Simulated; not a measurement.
# bcc W

Method: PBE (PAW).

Numerical settings: plane-wave cutoff 500 eV, 22×22×1 k mesh (along the axes of the cell as run), Fermi–Dirac smearing 0.1 eV, scalar-relativistic PAW data made under PBE.

Cell: relaxed at this level.

```
Quantity                              Value
--------------------------------  ---------
surface energy of the (110) face  3.25 J/m²
work function of the (110) face     4.80 eV
```

The slab of 6 atoms is relaxed and unreconstructed.

Spin–orbit coupling is not included.

The computed numbers hold no vibrational or temperature effects.

Cost on a shared machine: roughly 18 core-minutes.
